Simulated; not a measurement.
bcc K, treated with LDA (PAW).

Run with plane-wave cutoff 520 eV, 18×18×18 k mesh, Fermi–Dirac smearing of 0.074 eV width, scalar-relativistic PAW data made under PBE.

Computed at the level's own relaxed cell.

Hill averages of the elastic tensor: K = 4.4 GPa, G = 1.4 GPa. Volume 64.248 Å³/atom, mean atomic mass 39.098 u.

Q: Work out the density, the sound velocities of a polycrystal and the elastic Debye temperature at this level.

A: ρ = 1.66054 × 39.098/64.248 = 1.011 g/cm³. v_l = √[(K + 4G/3)/ρ] = 2.490 km/s and v_t = √(G/ρ) = 1.177 km/s. The mean follows from 3/v_m³ = 1/v_l³ + 2/v_t³: v_m = 1.324 km/s. Θ_D = (ħ/k_B) v_m (6π²/V)^(1/3) = 76.38 K Å s/km × 1.324 × 0.9732 Å⁻¹ = 98 K, counting all atoms of the cell.

The program is a quantum-chemistry and plane-wave code.
